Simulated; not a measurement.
Program: an electronic-structure code.

The input (input.yaml):

```yaml
crystal:
  periodic: [false, false, false]
  atoms:
    - { symbol: Al, position_ang: [0.0, 0.0, 0.0] }
    - { symbol: Cl, position_ang: [0.0, 0.0, 2.58] }
    - { symbol: H, position_ang: [1.351, 0.0, -0.78] }
    - { symbol: H, position_ang: [-1.351, 0.0, -0.78] }
    - { symbol: P, position_ang: [0.1078, -2.446, 0.8135] }
    - { symbol: H, position_ang: [-0.6605, -3.268, -0.0528] }
    - { symbol: H, position_ang: [1.4574, -2.8876, 0.8103] }
    - { symbol: H, position_ang: [0.0643, -1.4594, 2.0809] }
basis:
  gaussian: { orbitals: def2-SVP }
hamiltonian:
  xc: revpbe
  dispersion: d4
neb:
  order_check: false
  images: 7
  f_tol: 0.05
  max_iterations: 8
  final_atoms:
    - { symbol: Al, position_ang: [0.0, 0.0, 0.0] }
    - { symbol: Cl, position_ang: [0.0, 0.0, 2.58] }
    - { symbol: H, position_ang: [1.351, 0.0, -0.78] }
    - { symbol: H, position_ang: [-1.351, 0.0, -0.78] }
    - { symbol: P, position_ang: [0.1078, -2.446, 0.8135] }
    - { symbol: H, position_ang: [-0.6605, -3.268, -0.0528] }
    - { symbol: H, position_ang: [1.4574, -2.8876, 0.8103] }
    - { symbol: H, position_ang: [0.0643, -1.4594, 2.0809] }
  initial_path:
    images:
      - { positions_ang: [[0.0, 0.0, 0.0], [0.0, 0.0, 2.58], [1.351, 0.0, -0.78], [-1.351, 0.0, -0.78], [0.1078, -2.446, 0.8135], [-0.6605, -3.268, -0.0528], [1.4574, -2.8876, 0.8103], [0.0643, -1.4594, 2.0809]] }
      - { positions_ang: [[0.0, 0.0, 0.0], [0.0, 0.0, 2.58], [1.351, 0.0, -0.78], [-1.351, 0.0, -0.78], [0.1078, -2.446, 0.8135], [-0.6605, -3.268, -0.0528], [1.4574, -2.8876, 0.8103], [0.0643, -1.4594, 2.0809]] }
      - { positions_ang: [[0.0, 0.0, 0.0], [0.0, 0.0, 2.58], [1.351, 0.0, -0.78], [-1.351, 0.0, -0.78], [0.1078, -2.446, 0.8135], [-0.6605, -3.268, -0.0528], [1.4574, -2.8876, 0.8103], [0.0643, -1.4594, 2.0809]] }
      - { positions_ang: [[0.0, 0.0, 0.0], [0.0, 0.0, 2.58], [1.351, 0.0, -0.78], [-1.351, 0.0, -0.78], [0.1078, -2.446, 0.8135], [-0.6605, -3.268, -0.0528], [1.4574, -2.8876, 0.8103], [0.0643, -1.4594, 2.0809]] }
      - { positions_ang: [[0.0, 0.0, 0.0], [0.0, 0.0, 2.58], [1.351, 0.0, -0.78], [-1.351, 0.0, -0.78], [0.1078, -2.446, 0.8135], [-0.6605, -3.268, -0.0528], [1.4574, -2.8876, 0.8103], [0.0643, -1.4594, 2.0809]] }
      - { positions_ang: [[0.0, 0.0, 0.0], [0.0, 0.0, 2.58], [1.351, 0.0, -0.78], [-1.351, 0.0, -0.78], [0.1078, -2.446, 0.8135], [-0.6605, -3.268, -0.0528], [1.4574, -2.8876, 0.8103], [0.0643, -1.4594, 2.0809]] }
      - { positions_ang: [[0.0, 0.0, 0.0], [0.0, 0.0, 2.58], [1.351, 0.0, -0.78], [-1.351, 0.0, -0.78], [0.1078, -2.446, 0.8135], [-0.6605, -3.268, -0.0528], [1.4574, -2.8876, 0.8103], [0.0643, -1.4594, 2.0809]] }
      - { positions_ang: [[0.0, 0.0, 0.0], [0.0, 0.0, 2.58], [1.351, 0.0, -0.78], [-1.351, 0.0, -0.78], [0.1078, -2.446, 0.8135], [-0.6605, -3.268, -0.0528], [1.4574, -2.8876, 0.8103], [0.0643, -1.4594, 2.0809]] }
      - { positions_ang: [[0.0, 0.0, 0.0], [0.0, 0.0, 2.58], [1.351, 0.0, -0.78], [-1.351, 0.0, -0.78], [0.1078, -2.446, 0.8135], [-0.6605, -3.268, -0.0528], [1.4574, -2.8876, 0.8103], [0.0643, -1.4594, 2.0809]] }
  n_images: 5
```

Launched with:

```bash
$ dft run input.yaml --threads 2 --pin off --max-ram 3072MiB --backend cpu --events-out ev --progress --plain --runs-dir out
```

Problem. What happens when this is run?

Solution. The input was rejected before any iteration.

```
Error: YAML parse error: error: line 42 column 3: unknown field `n_images`, expected one of images, spring, climbing, order_check, relax_end_points, f_tol, exx_force_gate, max_iterations, max_displacement, density_extrapolation, optimiser, initial_path, freeze_fraction, magnetization_jump, magnetization_bend, levels_near_fermi, parallel_images, constraints, final_atoms
  --> <input>:42:3
   |
40 |       - { positions_ang: [[0.0, 0.0, 0.0], [0.0, 0.0, 2.58], [1.351…
41 |       - { positions_ang: [[0.0, 0.0, 0.0], [0.0, 0.0, 2.58], [1.351…
42 |   n_images: 5
   |   ^ unknown field `n_images`, expected one of images, spring, climbing, order_check, relax_end_points, f_tol, exx_force_gate, max_iterations, max_displacement, density_extrapolation, optimiser, initial_path, freeze_fraction, magnetization_jump, magnetization_bend, levels_near_fermi, parallel_images, constraints, final_atoms
```

Run time: a run of the revPBE-D4/def2-SVP path search behind this (8 atoms in its input) lasted 0.03 s of wall time on 2 threads of Intel Xeon Platinum 8259CL (Skylake/Cascade Lake). The host was shared, so the time is rough. The program was a development build.
